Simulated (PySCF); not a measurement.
Species: C₄H₉FS.
Geometry (GFN2-xTB, Å), atoms numbered from 1 in this order:
```xyz
15
C4H9FS angstrom
C     -2.2208   -0.0911   -0.0981
C     -0.8135   -0.6252    0.1426
C      0.0105    0.3670    0.9472
S      1.6920   -0.2404    1.3225
C      2.5058    0.1234   -0.2547
F      2.5845    1.4655   -0.4842
H     -2.1834    0.8524   -0.6385
H     -2.7979   -0.8012   -0.6848
H     -2.7343    0.0744    0.8461
H     -0.3331   -0.8175   -0.8196
H     -0.8612   -1.5710    0.6861
H     -0.4450    0.5446    1.9208
H      0.1220    1.3202    0.4304
H      1.9488   -0.3200   -1.0841
H      3.5212   -0.2732   -0.1961
```

Method: B3LYP/def2-SVPD in PySCF (dipole) on a GFN2-xTB geometry, gas phase.

Masses are those of the commonest isotopes; rigid-rotor values at the optimised geometry. The values belong to one conformer with, in the numbering `[CH3:1][CH2:2][CH2:3][S:4][CH2:5][F:6]`, C1–C2–C3–S4 178°, C2–C3–S4–C5 80°, C3–S4–C5–F6 66°.

Give the principal moments of inertia and the rotational constants in GHz.

Ia = 105.17, Ib = 354.94, Ic = 410.29 u·Å²; 505379 MHz·u·Å²/I gives 4805, 1424 and 1232 MHz, that is A = 4.8053, B = 1.4238, C = 1.2318 GHz.

What kind of rotor is it?

An asymmetric top: κ = (2 × 1424 − 4805 − 1232)/(4805 − 1232) = -0.89.

Is it planar, by Δ = Ic − Ia − Ib?

Not planar: Δ = Ic − Ia − Ib = -49.82 u·Å². For a rigid frame Δ = −2 Σ m c², so Σ m c² = 24.91 u·Å² lies off the ab plane: 10.29 from hydrogen and 14.62 from heavier atoms. The atom farthest from that plane is 1.38 Å away.

Give the other two planar moments, Paa and Pbb, and the rms extents of the mass along the axes.

Paa = Σ m a² = (Ib + Ic − Ia)/2 = 330.03 and Pbb = Σ m b² = (Ia + Ic − Ib)/2 = 80.26 u·Å². With the mass M = 108.04 u, the rms extents √(P/M) along a, b and c are 1.75, 0.86, 0.48 Å.

List the rotational levels J(Ka,Kc) to J = 2 (MHz).

Above 0(0,0):
J = 1: 1(0,1) 2656, 1(1,1) 6037, 1(1,0) 6229
J = 2: 2(0,2) 7959, 2(1,2) 11156, 2(1,1) 11732, 2(2,1) 21877, 2(2,0) 21885
Those of J = 1 are B + C, A + C and A + B.

Predict some low-J microwave lines.

The dipole components are |μa| = 1.52 D, |μb| = 0.34 D, |μc| = 1.08 D. Intensities carry the squares of the components, which stand as 1.00 : 0.05 : 0.50 (a : b : c). Some lines, for components of 0.1 D or more:

```tsv
type	branch	J(Ka,Kc)	MHz	lower level (cm⁻¹)
a	Q	2(1,1) ← 2(1,2)	576	0.372
a	Q	3(1,2) ← 3(1,3)	1152	0.628
a	R	1(0,1) ← 0(0,0)	2656	0.000
b	Q	1(1,0) ← 1(0,1)	3574	0.089
b	Q	3(1,2) ← 3(0,3)	4088	0.530
a	R	2(1,1) ← 1(1,0)	5503	0.208
b	R	1(1,1) ← 0(0,0)	6037	0.000
a	R	3(2,2) ← 2(2,1)	7967	0.730
a	R	3(1,2) ← 2(1,1)	8250	0.391
b	R	2(1,2) ← 1(0,1)	8501	0.089
b	Q	2(2,0) ← 2(1,1)	10152	0.391
b	R	2(2,1) ← 1(1,0)	15648	0.208
b	Q	3(3,1) ← 3(2,2)	17392	0.995
c	R	3(2,2) ← 2(1,2)	18687	0.372
b	R	3(2,1) ← 2(1,2)	18727	0.372
b	R	3(3,1) ← 2(2,0)	25351	0.730
```

Estimate the classical rotational partition function at 25 K, 50 K and 500 K.

Point group C1, symmetry number σ = 1; q = (√π/σ)·√((kT/h)³/(ABC)), k/h = 20836.6 MHz/K: 7260 at 25 K, 20500 at 50 K, 649000 at 500 K.

No frequency check. Constants of a rigid frame at the computed geometry: no zero-point averaging, no centrifugal distortion. A rigid rotor knows nothing of internal rotation, which can split or shift real lines.

Timing: the TDDFT B3LYP/def2-SVPD run behind this (15 atoms in its input) took 27 s of wall time on one thread (processor not recorded).
